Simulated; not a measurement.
in.yaml

```yaml
crystal:
  periodic: [false, false, false]
  atoms:
    - {symbol: W, position_ang: [0.000000, 0.000000, 0.000000]}
    - {symbol: Si, position_ang: [0.000000, 0.000000, 2.974000]}
basis:
  gaussian: {orbitals: def2-SVP}
magnetization: {spin_polarized: true, initial_magnetization: 0}
correlation: {method: ccsd_t, electrons: outside_noble_gas}
```

```sh
$ dft run in.yaml --threads 1 --pin off --events-out ev --progress --plain --max-ram 8192MiB --backend cpu
```

Log:

```
483 factors; integrals over basis functions are off by at most 6.0e-4 eV
mean field evaluation 1: about -9654.4505 eV, gradient 1.1e1 eV
mean field evaluation 2: about -9654.4522 eV, gradient 1.1e1 eV
mean field evaluation 4: about -9655.6486 eV, gradient 2.2e0 eV
mean field evaluation 8: about -9656.6659 eV, gradient 1.6e0 eV
mean field evaluation 16: about -9657.0118 eV, gradient 6.9e-6 eV
mean field evaluation 32: about -9660.1556 eV, gradient 5.4e0 eV
mean field evaluation 64: about -9661.0841 eV, gradient 1.2e0 eV
mean field evaluation 96: about -9650.0720 eV, gradient 1.7e2 eV
mean field evaluation 128: about -9660.6256 eV, gradient 2.6e-3 eV
mean field evaluation 160: about -9661.3571 eV, gradient 1.5e-1 eV
...
mean field evaluation 2112: about -9660.2375 eV, gradient 2.6e-4 eV
mean field evaluation 2144: about -9660.2955 eV, gradient 1.5e-1 eV
mean field evaluation 2176: about -9660.1813 eV, gradient 7.3e-1 eV
mean field evaluation 2208: about -9660.4748 eV, gradient 1.9e-1 eV
mean field evaluation 2240: about -9661.2725 eV, gradient 3.2e-2 eV
mean field evaluation 2272: about -9660.2345 eV, gradient 2.2e-2 eV
mean field -9661.35761870 eV, -355.0483437839 hartree, gradient 5.8e-6 eV, S^2 3.666577; 61 other end points of the search recorded, 0 dependent functions left out
determinant -9661.35761870 eV, -355.0483437839 hartree, with singles and doubles -9665.75816256 eV, -355.2100607878 hartree
determinant -9661.33437331 eV, -355.0474895313 hartree, with singles and doubles -9665.73850568 eV, -355.2093384109 hartree
determinant -9661.27784441 eV, -355.0454121326 hartree, with singles and doubles -9665.83018569 eV, -355.2127075892 hartree
determinant -9661.22555610 eV, -355.0434905729 hartree, with singles and doubles -9665.68746737 eV, -355.2074627875 hartree
determinant -9661.15808584 eV, -355.0410110866 hartree, with singles and doubles -9665.75733160 eV, -355.2100302507 hartree
determinant -9661.15393294 eV, -355.0408584700 hartree, with singles and doubles -9665.73027405 eV, -355.2090359040 hartree
determinant -9661.11411923 eV, -355.0393953433 hartree, with singles and doubles -9665.44868607 eV, -355.1986877365 hartree
determinant -9660.80925088 eV, -355.0281916380 hartree, with singles and doubles -9665.45620524 eV, -355.1989640609 hartree
determinant -9660.77933121 eV, -355.0270921105 hartree, with singles and doubles -9665.55864177 eV, -355.2027285340 hartree
determinant -9660.72942839 eV, -355.0252582156 hartree, with singles and doubles -9665.73568887 eV, -355.2092348950 hartree
determinant -9660.64542664 eV, -355.0221712083 hartree, with singles and doubles -9665.24944606 eV, -355.1913658012 hartree
determinant -9660.62555455 eV, -355.0214409225 hartree, with singles and doubles -9664.95715802 eV, -355.1806244138 hartree
determinant -9660.60062943 eV, -355.0205249414 hartree, with singles and doubles -9665.28045914 eV, -355.1925055111 hartree
determinant -9660.58259369 eV, -355.0198621399 hartree, with singles and doubles -9665.61607905 eV, -355.2048393153 hartree
determinant -9660.52769297 eV, -355.0178445760 hartree, with singles and doubles -9665.46116388 eV, -355.1991462877 hartree
determinant -9660.41196349 eV, -355.0135915957 hartree, with singles and doubles -9665.03084962 eV, -355.1833325303 hartree
determinant -9660.33277272 eV, -355.0106813888 hartree, with singles and doubles -9665.41416840 eV, -355.1974192356 hartree
determinant -9660.30314296 eV, -355.0095925153 hartree, with singles and doubles -9664.67000721 eV, -355.1700718164 hartree
determinant -9660.23748498 eV, -355.0071796288 hartree, with singles and doubles -9665.21494763 eV, -355.1900980074 hartree
determinant -9660.22480770 eV, -355.0067137475 hartree, with singles and doubles -9665.15356909 eV, -355.1878423875 hartree
determinant -9660.11028282 eV, -355.0025050357 hartree, with singles and doubles -9665.39063902 eV, -355.1965545468 hartree
determinant -9660.08855824 eV, -355.0017066720 hartree, with singles and doubles -9664.46522550 eV, -355.1625462273 hartree
determinant -9657.01176769 eV, -354.8886367050 hartree, with singles and doubles -9664.08475212 eV, -355.1485640884 hartree
determinant -9661.35761870 eV, -355.0483437839 hartree, with singles and doubles -9666.08607209 eV, -355.2221112408 hartree
determinant -9661.33437331 eV, -355.0474895313 hartree, with singles and doubles -9666.05390142 eV, -355.2209289907 hartree
determinant -9661.27784441 eV, -355.0454121326 hartree, with singles and doubles -9666.12194135 eV, -355.2234294119 hartree
determinant -9661.22555610 eV, -355.0434905729 hartree, with singles and doubles -9665.87875015 eV, -355.2144923001 hartree
determinant -9661.15808584 eV, -355.0410110866 hartree, with singles and doubles -9666.06125131 eV, -355.2211990940 hartree
determinant -9661.15393294 eV, -355.0408584700 hartree, with singles and doubles -9666.02189393 eV, -355.2197527369 hartree
determinant -9661.11411923 eV, -355.0393953433 hartree, with singles and doubles -9665.95837169 eV, -355.2174183375 hartree
determinant -9660.80925088 eV, -355.0281916380 hartree, with singles and doubles -9665.89894517 eV, -355.2152344534 hartree
determinant -9660.77933121 eV, -355.0270921105 hartree, with singles and doubles -9666.25155497 eV, -355.2281926246 hartree
determinant -9660.72942839 eV, -355.0252582156 hartree, with singles and doubles -9666.36277947 eV, -355.2322800496 hartree
determinant -9660.60062943 eV, -355.0205249414 hartree, with singles and doubles -9665.40283666 eV, -355.1970028018 hartree
determinant -9660.58259369 eV, -355.0198621399 hartree, with singles and doubles -9666.35187606 eV, -355.2318793567 hartree
determinant -9660.52769297 eV, -355.0178445760 hartree, with singles and doubles -9666.31027073 eV, -355.2303503888 hartree
determinant -9660.33277272 eV, -355.0106813888 hartree, with singles and doubles -9666.19457018 eV, -355.2260984722 hartree
determinant -9660.11028282 eV, -355.0025050357 hartree, with no singles and doubles
determinant -9660.64542664 eV, -355.0221712083 hartree, with singles and doubles -9665.37994354 eV, -355.1961614952 hartree
determinant -9660.62555455 eV, -355.0214409225 hartree, with singles and doubles -9664.83305125 eV, -355.1760635744 hartree
determinant -9660.41196349 eV, -355.0135915957 hartree, with singles and doubles -9665.58499879 eV, -355.2036971368 hartree
determinant -9660.30314296 eV, -355.0095925153 hartree, with singles and doubles -9664.80051388 eV, -355.1748678480 hartree
determinant -9660.23748498 eV, -355.0071796288 hartree, with singles and doubles -9665.30190665 eV, -355.1932936925 hartree
determinant -9660.22480770 eV, -355.0067137475 hartree, with singles and doubles -9665.43679991 eV, -355.1982509282 hartree
determinant -9660.08855824 eV, -355.0017066720 hartree, with singles and doubles -9665.00093246 eV, -355.1822330950 hartree
determinant -9657.01176769 eV, -354.8886367050 hartree, with singles and doubles -9664.30979485 eV, -355.1568342564 hartree
9 core orbitals not correlated: weight in the atoms' cores, before any rotation towards them, 0.999 or more for the frozen orbitals, at most 0.000 for the correlated occupied ones
reference -9661.27784441 eV, -355.0454121326 hartree; 5, 5 occupied and 36, 36 virtual orbitals, 483 factors
second order -3.33410204 eV of doubles, -0.00000000 eV of singles
cycle   1  -4.84409787 eV  change   -9.3e-7 eV  update   6.3e-6
cycle   2  -4.84410289 eV  change   -5.0e-6 eV  update   5.3e-6
cycle   3  -4.84410883 eV  change   -5.9e-6 eV  update   4.2e-6
cycle   4  -4.84411117 eV  change   -2.3e-6 eV  update   2.3e-6
perturbative correction -0.62324659 eV, -0.0229038897 hartree
WARN: the results are in doubt because among natural orbitals the method converges to other amplitudes
Total energy: -9666.74520216 eV, -355.2463338243 hartree
In doubt: among natural orbitals the method converges to other amplitudes
```

Ran on 1 thread of AMD EPYC 7R13, shared host: 2.4 min wall, 0.18 GiB peak host memory.
